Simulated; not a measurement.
A nudged elastic band was laid between two geometries of CH4LiSi (7 atoms, charge 0, multiplicity 2).

Level of theory: UKS PBE-D4/6-31G.

```
movable images  : 5
climbing image  : yes
spring          : 5.0 eV/Å²
optimiser       : quadratic models (default)
start path      : through a guess of the saddle point
force threshold : 0.03 eV/Å
iteration limit : 60
end points      : relaxed
```

Initial state:

```xyz
7
Properties=species:S:1:pos:R:3
Li -2.994 -0.915 0.141
Si -0.621 -0.790 -0.084
C 0.641 0.702 0.078
H 0.296 -1.976 -0.462
H 1.163 0.870 -0.881
H 0.114 1.628 0.359
H 1.401 0.481 0.848
```

Final state:

```xyz
7
Properties=species:S:1:pos:R:3
Li -2.714 -1.298 0.875
Si -0.654 -0.742 -0.197
C 0.669 0.663 0.147
H -0.098 -1.439 -1.459
H 1.668 0.219 0.307
H 0.733 1.351 -0.715
H 0.396 1.246 1.042
```

Which bonds break or form, and what moves?

No bond is made or broken. The height of Si2 over the plane of its neighbours goes from 0.02 to 0.03 Å. The two ends are copies of one structure, up to a mirror image or an exchange of like atoms.

What energy profile does the band end with?

It converged. The highest image is number 3 of 0 to 6, 0.029 eV above the ends, which have the same energy within 2 meV. A vibrational analysis at the climbing image gives one clearly imaginary mode, 160i cm⁻¹: a first-order saddle point. Limits of this set-up: no polarisation functions.

```json
{"image": "0", "path coordinate (Å)": "0.00", "energy (eV)": "0.000", "height of Si2 over the plane of its neighbours (Å)": "0.02"}
{"image": "1", "path coordinate (Å)": "0.52", "energy (eV)": "0.003", "height of Si2 over the plane of its neighbours (Å)": "-0.15"}
{"image": "2", "path coordinate (Å)": "1.04", "energy (eV)": "0.017", "height of Si2 over the plane of its neighbours (Å)": "-0.16"}
{"image": "3", "path coordinate (Å)": "1.56", "energy (eV)": "0.029", "height of Si2 over the plane of its neighbours (Å)": "-0.01"}
{"image": "4", "path coordinate (Å)": "2.04", "energy (eV)": "0.018", "height of Si2 over the plane of its neighbours (Å)": "0.15"}
{"image": "5", "path coordinate (Å)": "2.53", "energy (eV)": "0.004", "height of Si2 over the plane of its neighbours (Å)": "0.16"}
{"image": "6", "path coordinate (Å)": "3.01", "energy (eV)": "0.000", "height of Si2 over the plane of its neighbours (Å)": "0.03"}
```

What is the geometry of the highest image?


```xyz
7
Properties=species:S:1:pos:R:3:forces:R:3
Li -2.851 -1.095 0.655 0.00 0.00 0.00
Si -0.623 -0.781 -0.147 0.00 0.00 0.00
C 0.647 0.700 0.087 0.01 0.01 0.00
H 0.148 -1.809 -1.006 0.00 0.00 0.00
H 1.599 0.489 -0.426 0.00 0.00 0.00
H 0.226 1.634 -0.323 0.00 0.00 0.00
H 0.854 0.863 1.160 0.00 0.00 0.00
```

What are the harmonic wavenumbers there?

160i, 74, 137, 466, 632, 656, 775, 872, 1275, 1464, 1471, 1969, 2983, 3069, 3094 cm⁻¹.

Run time: 110 s on 1 thread of Arm Neoverse V1 (shared host), peak memory 0.2 GiB.
